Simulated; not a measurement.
Input (PBE0/def2-QZVPP):
A basis named .json is the Basis Set Exchange file of that set.

Input:
```yaml
crystal:
  periodic: [false, false, false]
  atoms:
    - {symbol: O, position_ang: [0.13599357, 0.55950266, -0.34160035]}
    - {symbol: O, position_ang: [-0.15958912, -0.65619836, 0.39793467]}
    - {symbol: H, position_ang: [1.05373037, 0.81572862, -0.07966861]}
    - {symbol: H, position_ang: [-0.34774107, -1.27257644, -0.34513535]}
    - {symbol: H, position_ang: [-0.51722487, 1.23041339, -0.02587059]}
basis:
  gaussian:
    orbitals: def2-QZVPP.json
hamiltonian:
  xc: {name: PBE0}
total_charge: 1
```

Output:

```
Functional definition: PBE0
integrals: 0.05 GiB planned
554 factors; their error is unknown
mean field: 0.72 GiB planned
mean field evaluation 1: about -4120.6342 eV, gradient 7.3e1 eV
mean field evaluation 2: about -4117.1083 eV, gradient 8.6e1 eV
mean field evaluation 4: about -4128.8866 eV, gradient 1.5e0 eV
mean field evaluation 8: about -4128.8900 eV, gradient 7.8e-3 eV
mean field evaluation 16: about -4128.8881 eV, gradient 1.9e-5 eV
mean field -4128.88808463 eV, -151.7338384493 hartree, gradient 1.9e-5 eV, S^2 0.000000; 0 other end points of the search recorded, 0 dependent functions left out
reference -4128.88809917 eV, -151.7338389837 hartree; 9, 9 occupied and 195, 195 virtual orbitals, 554 factors
Total energy: -4128.88809917 eV, -151.7338389837 hartree
```
